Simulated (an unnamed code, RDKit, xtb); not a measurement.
Molecule: vinyl chloride, C2H3Cl (charge 0, singlet). SMILES: C=CCl

Atoms: C1, C2, Cl3, H4, H5, H6. Bonds: C1-C2, C1-Cl3, C1-H4, C2-H5, C2-H6.

Optimised bond lengths (Å) and angles (degrees) at several levels: GFN-FF with xtb; MMFF94 with RDKit; UFF with RDKit; B3LYP-D3(BJ)/def2-TZVP with the unnamed code; wB97X-V/def2-TZVP with the unnamed code.

| coordinate | GFN-FF | MMFF94 | UFF | B3LYP-D3(BJ)/def2-TZVP | wB97X-V/def2-TZVP |
|---|---|---|---|---|---|
| C1-C2 | 1.320 | 1.333 | 1.332 | 1.321 | 1.321 |
| C1-Cl3 | 1.718 | 1.712 | 1.756 | 1.738 | 1.728 |
| C1-H4 | 1.074 | 1.083 | 1.085 | 1.080 | 1.083 |
| C2-H5 | 1.072 | 1.085 | 1.085 | 1.081 | 1.084 |
| C2-H6 | 1.074 | 1.084 | 1.085 | 1.082 | 1.084 |
| C2-C1-Cl3 | 120.2 | 122.8 | 120.6 | 123.4 | 123.1 |
| C2-C1-H4 | 121.9 | 124.4 | 120.1 | 123.9 | 123.8 |
